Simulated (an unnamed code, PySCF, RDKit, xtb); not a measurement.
Complex: H2O (SMILES O) (first 3 atoms) with ClF (SMILES FCl); geometry from B3LYP-D3(BJ)/def2-TZVP.
(charge 0, multiplicity 1):
```tsv
atom	x (Å)	y (Å)	z (Å)
O	-0.3291	0.4642	0.0271
H	-0.7149	-0.3333	-0.3545
H	0.5468	0.5502	-0.3677
F	0.3884	-0.5025	3.9660
Cl	0.0851	-0.0926	2.3757
```

Counterpoise-corrected where a basis set is named; no monomer relaxation.

Cores are frozen in the correlated methods. Rows in 6-31G* carry no dispersion term and start afresh at each structure (6-31G* with six Cartesian d functions). MP2/6-31G* freezes PySCF's default core.

The values were computed with the unnamed code with Gaussian orbitals; PySCF for 6-31G* rows, the dispersion terms; RDKit for the force fields; xtb for the GFN methods.

```csv
level,interaction energy (kcal/mol)
MMFF94,15.13
GFN-FF,-1.99
GFN2-xTB,-4.92
PBE0/def2-TZVPPD,-6.57
PBE0-D3(BJ)/def2-TZVPPD,-7.12
wB97M-V/def2-TZVPPD,-5.98
MP2/6-31G*,___
SCS-MP2/aug-cc-pV(Q+d)Z,-4.68
CCSD(T)/aug-cc-pV(T+d)Z,-4.73
```

Question: What belongs in the gaps?

Answer: 
- MP2/6-31G*, interaction energy (kcal/mol): -4.46
